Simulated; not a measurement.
in.yaml

```yaml
crystal:
  periodic: [false, false, false]
  atoms:
    - {symbol: C, position_ang: [0.000000, 0.000000, -1.908300]}
    - {symbol: Ge, position_ang: [0.000000, 0.000000, -0.112300]}
    - {symbol: Cl, position_ang: [0.000000, 0.000000, 2.020600]}
basis:
  gaussian: {orbitals: cc-pVDZ, fitting: {mean_field: def2-universal-jkfit}, point_charges: [{charge: 0.50, position_ang: [4.403, -0.751, 0.269]}]}
total_charge: 1
magnetization: {spin_polarized: false, initial_magnetization: 2}
correlation: {method: bccd_t, electrons: outside_noble_gas, diis_vectors: 4}
```

```sh
$ dft run in.yaml --threads 1 --pin off --events-out ev --progress --plain --max-ram 2393MiB
```

Log:

```
469 factors; integrals over basis functions are off by at most 2.9e-2 eV
mean field evaluation 1: about -69990.6723 eV, gradient 2.2e1 eV
mean field evaluation 2: about -69991.7880 eV, gradient 1.6e1 eV
mean field evaluation 4: about -69992.6672 eV, gradient 1.8e0 eV
mean field evaluation 8: about -69992.6805 eV, gradient 1.7e-6 eV
mean field evaluation 16: about -69990.9337 eV, gradient 2.0e0 eV
mean field evaluation 32: about -69990.9460 eV, gradient 1.6e0 eV
mean field -69992.68047109 eV, -2572.1835645697 hartree, gradient 1.7e-6 eV, S^2 2.000000; 2 other end points of the search recorded, 0 dependent functions left out
mean field evaluation 64: about -69992.7294 eV, gradient 1.5e0 eV
mean field evaluation 96: about -69992.7308 eV, gradient 7.9e-1 eV
mean field evaluation 128: about -69991.9689 eV, gradient 6.2e0 eV
determinant -69992.68047109 eV, -2572.1835645697 hartree, with singles and doubles -70001.56554631 eV, -2572.5100850616 hartree
determinant -69991.10705290 eV, -2572.1257425178 hartree, with singles and doubles -70000.12814867 eV, -2572.4572616728 hartree
determinant -69991.02364796 eV, -2572.1226774426 hartree, with singles and doubles -70000.05601669 eV, -2572.4546108714 hartree
20 core orbitals not correlated: weight in the atoms' cores, before any rotation towards them, 0.997 or more for the frozen orbitals, at most 0.001 for the correlated occupied ones
reference -69992.68047109 eV, -2572.1835645697 hartree; 8, 6 occupied and 31, 33 virtual orbitals, 469 factors
second order -7.90315638 eV of doubles, -0.05566340 eV of singles
cycle   1  -8.83010727 eV  change    5.5e-2 eV  update   2.2e-2
cycle   2  -8.84274021 eV  change   -1.3e-2 eV  update   6.9e-3
cycle   3  -8.84210172 eV  change    6.4e-4 eV  update   3.1e-3
cycle   4  -8.84015673 eV  change    1.9e-3 eV  update   1.7e-3
cycle   5  -8.83983202 eV  change    3.2e-4 eV  update   1.0e-3
cycle   6  -8.84059131 eV  change   -7.6e-4 eV  update   6.1e-4
cycle   7  -8.84042123 eV  change    1.7e-4 eV  update   3.6e-4
cycle   8  -8.84059288 eV  change   -1.7e-4 eV  update   2.1e-4
cycle   9  -8.84048866 eV  change    1.0e-4 eV  update   1.4e-4
cycle  10  -8.84047392 eV  change    1.5e-5 eV  update   8.3e-5
cycle  11  -8.84048236 eV  change   -8.4e-6 eV  update   5.0e-5
cycle  12  -8.84047703 eV  change    5.3e-6 eV  update   3.0e-5
cycle  13  -8.84049145 eV  change   -1.4e-5 eV  update   2.3e-5
cycle  14  -8.84048904 eV  change    2.4e-6 eV  update   1.7e-5
perturbative correction -0.47965952 eV, -0.0176271621 hartree
Total energy: -70002.00061965 eV, -2572.5260737119 hartree
```

Ran on 1 thread of Arm Neoverse V2, shared host: 9 s wall, 0.21 GiB peak host memory.
